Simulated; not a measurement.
A geometry relaxed with B3LYP-D3(BJ)/def2-TZVP, charge 0, multiplicity 1:

```xyz
10

H      2.7415    -0.0289     0.6177
H     -0.6119    -1.5277    -0.7453
C     -1.5567     0.1658     0.3372
H     -1.2311     1.0969     0.7988
H      2.4882     0.8551    -0.9881
C     -0.3935    -0.5804    -0.2577
C      0.8432    -0.1758    -0.2300
C      2.0777     0.2355    -0.1983
H     -2.2992     0.4003    -0.4302
H     -2.0582    -0.4407     1.0960
```

Write the SMILES of this molecule.

`C=C=CC`
